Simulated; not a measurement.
The input, for the program:

```yaml
crystal:
  periodic: [false, false, false]
  atoms:
    - {symbol: C, position_ang: [0.000000, 0.000000, 0.863376]}
    - {symbol: Li, position_ang: [0.000000, 0.000000, -2.038327]}
    - {symbol: H, position_ang: [0.000000, 1.331763, 1.874259]}
    - {symbol: H, position_ang: [0.000000, -1.331763, 1.874259]}
basis:
  gaussian: {orbitals: 6-31G}
magnetization: {spin_polarized: true, initial_magnetization: 1}
correlation: {method: ccsdt_q, electrons: outside_noble_gas}
```

```sh
$ dft run in.yaml --threads 1 --pin off --events-out ev --progress --plain --max-ram 2393MiB
```

Log:

```
496 factors; integrals over basis functions are off by at most 2.4e-7 eV
mean field evaluation 1: about -1255.7642 eV, gradient 7.1e0 eV
mean field evaluation 2: about -1255.7661 eV, gradient 7.1e0 eV
mean field evaluation 4: about -1256.3658 eV, gradient 1.4e0 eV
mean field evaluation 8: about -1256.5415 eV, gradient 7.9e-1 eV
mean field evaluation 16: about -1256.7213 eV, gradient 1.8e-6 eV
mean field evaluation 32: about -1255.6550 eV, gradient 8.8e-4 eV
mean field evaluation 64: about -1255.6543 eV, gradient 1.8e-1 eV
mean field evaluation 96: about -1254.8943 eV, gradient 4.0e-2 eV
mean field evaluation 128: about -1255.0248 eV, gradient 1.9e0 eV
mean field evaluation 160: about -1254.3851 eV, gradient 1.3e-2 eV
...
cycle  23  -3.40040943 eV  change   -1.3e-6 eV  update   8.8e-6
cycle  24  -3.40041376 eV  change   -4.3e-6 eV  update   6.2e-6
cycle  25  -3.40041427 eV  change   -5.1e-7 eV  update   4.0e-6
cycle  26  -3.40041386 eV  change    4.1e-7 eV  update   3.1e-6
cycle  27  -3.40041513 eV  change   -1.3e-6 eV  update   2.1e-6
cycle  28  -3.40041648 eV  change   -1.3e-6 eV  update   1.3e-6
cycle  29  -3.40041742 eV  change   -9.4e-7 eV  update   8.0e-7
cycle  30  -3.40041821 eV  change   -7.9e-7 eV  update   6.4e-7
cycle  31  -3.40041863 eV  change   -4.2e-7 eV  update   4.2e-7
cycle  32  -3.40041883 eV  change   -2.0e-7 eV  update   2.4e-7
perturbative correction -0.01531383 eV, -0.0005627728 hartree
Total energy: -1260.13707263 eV, -46.3091832674 hartree
```

For the same geometry and basis full CI lies 0.2 meV lower.

Ran on 1 thread of Arm Neoverse V2, shared host: 3.1 s wall, 0.17 GiB peak host memory.
